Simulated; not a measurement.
C₄H₄F₂, SMILES `CC#CC(F)F`. Charge 0, multiplicity 1.

```xyz
10

C    -0.996    1.686   -0.679
C    -0.304    0.512   -0.193
C     0.274   -0.466    0.195
C     0.962   -1.635    0.717
F     0.413   -2.778    0.229
F     2.270   -1.630    0.351
H    -1.551    2.173    0.126
H    -1.703    1.418   -1.467
H    -0.286    2.407   -1.090
H     0.922   -1.687    1.810
```

Q: List the harmonic frequencies (cm⁻¹, unscaled) at PBE0-D4/def2-TZVP. (Best estimate.)

A: The calculation gave: 17, 111, 142, 336, 353, 454, 564, 608, 846, 1044, 1046, 1093, 1097, 1209, 1363, 1401, 1404, 1464, 1465, 2389, 3054, 3077, 3127, 3128.

Q: Is this a minimum?

A: Yes, all 24 modes are real.

Q: Give the ideal-gas thermochemistry at 298.15 K and 1 bar (rigid rotor, harmonic oscillator; point group C1, symmetry number 1).

A: Zero-point energy 184.2 kJ/mol; H(298) − E = 204.2 kJ/mol; entropy 351.9 J/(mol·K), of which translation 165.0, rotation 113.0, vibration 73.9; G(298) − E = 99.2 kJ/mol. Modes under 100 cm⁻¹ are hindered rotations or soft bends, so the harmonic entropy is rough.

Q: And at 400, 500, 600, 800 and 1000 K?

A: 
```csv
T (K),H − E (kJ/mol),S (J/mol/K),G − E (kJ/mol)
400,214.9,382.8,61.8
500,227.2,410.2,22.1
600,241.0,435.3,-20.2
800,272.2,480.0,-111.8
1000,306.8,518.6,-211.7
```

Wall-clock times of runs on this molecule (10 atoms): PBE0-D4/def2-TZVP relaxation, 23 s; PBE0-D4/def2-TZVP vibrational analysis, 2.6 min. They ran on 4 threads of AMD EPYC 7R43. The hosts were shared with other jobs. The program was a development build.
